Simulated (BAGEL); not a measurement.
**singlet [NaF]2+: a chain of runs**

Aim: the energy (singlet [NaF]2+, HF/def2-SV(P)), then a single-point energy (doublet NaF+, CASSCF(3,3)/def2-SV(P)) of FNa. 

Program for the calculation: BAGEL 1.2.2.

## 1. The system as given

[NaF]2+ has 2 atoms, charge +2, and is taken as a singlet. As SMILES of the parent species, `[F][Na]`. The coordinates come from a PBE0-D4/def2-TZVP relaxation. That shape belongs to the parent species and isn't relaxed for this state.

Bond lengths: F1–Na2 1.922 Å.

## 2. A single-point energy at HF/def2-SV(P) (density fitting with svp-jkfit) (run 1)

input.json reads:

```json
{ "bagel" : [

{
  "title" : "molecule",
  "basis" : "def2-sv_p_.json",
  "df_basis" : "svp-jkfit",
  "geometry" : [
    { "atom" : "F", "xyz" : [    -1.51952878,     0.45372324,    -0.79822032 ] },
    { "atom" : "Na", "xyz" : [     1.57527570,    -0.56748476,     0.80596819 ] }
  ]
},

{ "title" : "hf", "charge" : 2 },

{ "title" : "print", "file" : "orbitals.molden", "orbitals" : true }

]}
```

The basis set def2-SV(P) is read from a file made from the Basis Set Exchange's data (not shown).

Run with:

```
BAGEL_NUM_THREADS=1 BAGEL input.json > input.out
```

Log:

```text
* using 1 threads per process

  ===============================================================
  ===============================================================

  *** Geometry ***

  { "atom" : "F", "xyz" : [     -1.519529,      0.453723,     -0.798220 ] },
  { "atom" : "Na", "xyz" : [      1.575276,     -0.567485,      0.805968 ] },

  Number of auxiliary basis functions:      189

  Since a DF basis is specified, we compute 2- and 3-index integrals:
    o Being stored without compression. Storage requirement is 0.001 GB

  Number of basis functions:       29
  Number of electrons      :       20

    * METHOD: MOLECULE                             0.02

  *** RHF ***

  === Nuclear Repulsion ===
    27.2549435671

      * DIIS with orbital gradients will be used.

  === RHF iteration (def2-sv_p_.json) ===
      0       -259.82540697          0.02579962           0.00
      1       -259.87928455          0.00433597           0.00
      2       -259.88145380          0.00040464           0.00
      3       -259.88147410          0.00004268           0.00
      4       -259.88147431          0.00000322           0.00
      5       -259.88147432          0.00000043           0.00
      6       -259.88147432          0.00000004           0.00
      7       -259.88147432          0.00000000           0.00
    * SCF iteration converged.

    * Permanent dipole moment:
           (    0.337790,    -0.111462,     0.175093) a.u.

    * METHOD: HF                                   0.04

    * METHOD: PRINT                                0.00

  ===============================================================
```

It took 0.45 s on 1 thread of AMD EPYC 9R14 (Zen 4), shared host; peak memory 0.14 GiB.

## 3. Doublet NaF+: a single-point energy at CASSCF(3,3)/def2-SV(P) (density fitting with svp-jkfit, 2 states averaged) (run 2)

job.json reads:

```json
{ "bagel" : [

{
  "title" : "molecule",
  "basis" : "def2-sv_p_.json",
  "df_basis" : "svp-jkfit",
  "angstrom" : false,
  "geometry" : [
    { "atom" : "F", "xyz" : [ -1.51952878,  0.45372324, -0.79822032 ] },
    { "atom" : "Na", "xyz" : [  1.57527570, -0.56748476,  0.80596819 ] }
  ]
},
{
  "title" : "hf",
  "charge" : 2
},
{
  "title" : "casscf",
  "nstate" : 2,
  "nact" : 3,
  "nclosed" : 8,
  "charge" : 1,
  "nspin" : 1,
  "active" : [8, 10, 11],
  "maxiter" : 200,
  "natocc" : true
},
{
  "title" : "print",
  "file" : "orbitals.molden",
  "orbitals" : true
}

]}
```

The basis set def2-SV(P) is read from a file made from the Basis Set Exchange's data (not shown).

Run with:

```
BAGEL_NUM_THREADS=1 BAGEL job.json > job.out
```

Log:

```text
* using 1 threads per process

  ===============================================================
  ===============================================================

  *** Geometry ***

  { "atom" : "F", "xyz" : [     -1.519529,      0.453723,     -0.798220 ] },
  { "atom" : "Na", "xyz" : [      1.575276,     -0.567485,      0.805968 ] },

  Number of auxiliary basis functions:      189

  Since a DF basis is specified, we compute 2- and 3-index integrals:
    o Being stored without compression. Storage requirement is 0.001 GB

  Number of basis functions:       29
  Number of electrons      :       20

    * METHOD: MOLECULE                             0.03

  *** RHF ***

  === Nuclear Repulsion ===
    27.2549435671

      * DIIS with orbital gradients will be used.

  === RHF iteration (def2-sv_p_.json) ===
      0       -259.82540697          0.02579962           0.00
      1       -259.87928455          0.00433597           0.00
      2       -259.88145380          0.00040464           0.00
      3       -259.88147410          0.00004268           0.00
      4       -259.88147431          0.00000322           0.00
      5       -259.88147432          0.00000043           0.00
      6       -259.88147432          0.00000004           0.00
      7       -259.88147432          0.00000000           0.00
    * SCF iteration converged.

    * Permanent dipole moment:
           (    0.337790,    -0.111462,     0.175093) a.u.

    * METHOD: HF                                   0.04

  ---------------------------
      CASSCF calculation
  ---------------------------

    ==== Active orbitals : =====
         Orbital 8
         Orbital 10
         Orbital 11
    ============================

    * nstate   :      2
    * nclosed  :      8
    * nact     :      3
    * nvirt    :     18
  === CASSCF iteration (def2-sv_p_.json) ===

    * Using the second-order algorithm

      0  0      -260.82030776     7.10e-02      0.00
      0  1      -260.80705522     0.00e+00      0.00

      1  0      -260.88513553     2.46e-03      0.01
      1  1      -260.87585788     0.00e+00      0.01

      2  0      -260.88785047     9.00e-04      0.01
      2  1      -260.87652848     0.00e+00      0.01

      3  0      -260.89510861     8.80e-04      0.01
      3  1      -260.87669770     0.00e+00      0.01

      4  0      -260.89535291     3.35e-05      0.01
      4  1      -260.87672846     0.00e+00      0.01

      5  0      -260.89535558     4.86e-06      0.01
      5  1      -260.87672587     0.00e+00      0.01

      6  0      -260.89535605     6.64e-07      0.01
      6  1      -260.87672541     0.00e+00      0.01

      7  0      -260.89535611     8.91e-08      0.01
      7  1      -260.87672534     0.00e+00      0.01

      8  0      -260.89535612     1.19e-08      0.01
      8  1      -260.87672533     0.00e+00      0.01

      9  0      -260.89535612     1.66e-09      0.01
      9  1      -260.87672533     0.00e+00      0.01

    * Second-order optimization converged. *

     guess   0:   closed .1.                  open 1..
     guess   1:   closed 1..                  open .1.

  === FCI iteration ===

      0  0      -260.88517241     5.90e-02      0.00
      0  1      -260.87604638     1.19e-02      0.00

      1  0      -260.89534536     1.44e-03      0.00
      1  1      -260.87672521     1.83e-04      0.00

      2  0      -260.89535607     9.93e-05      0.00
      2  1      -260.87672533     4.66e-07      0.00

      3  0 *    -260.89535612     4.11e-15      0.00
      3  1 *    -260.87672533     2.87e-15      0.00

     * ci vector, state   0, <S^2> = 0.7500
       a2.    -0.9982935296
       a.2     0.0555840084

     * ci vector, state   1, <S^2> = 0.7500
       2a.    -0.9998065277

    * METHOD: CASSCF                               0.11

    * METHOD: PRINT                                0.00

  ===============================================================
```

It took 0.53 s on 1 thread of AMD EPYC 9R14 (Zen 4), shared host; peak memory 0.14 GiB.

## 4. What came out

| quantity | value |
| --- | --- |
| run 1, HF/def2-SV(P): total energy | -259.88147 Eh |
| run 1, HF/def2-SV(P): HOMO energy | -45.02 eV |
| run 1, HF/def2-SV(P): LUMO energy | -25.12 eV |
| run 1, HF/def2-SV(P): HOMO–LUMO gap | 19.90 eV |
| doublet NaF+: energy of the lowest of 2 roots | -260.89536 Eh |
| doublet NaF+: lowest excitation energy within this active space | 0.51 eV |
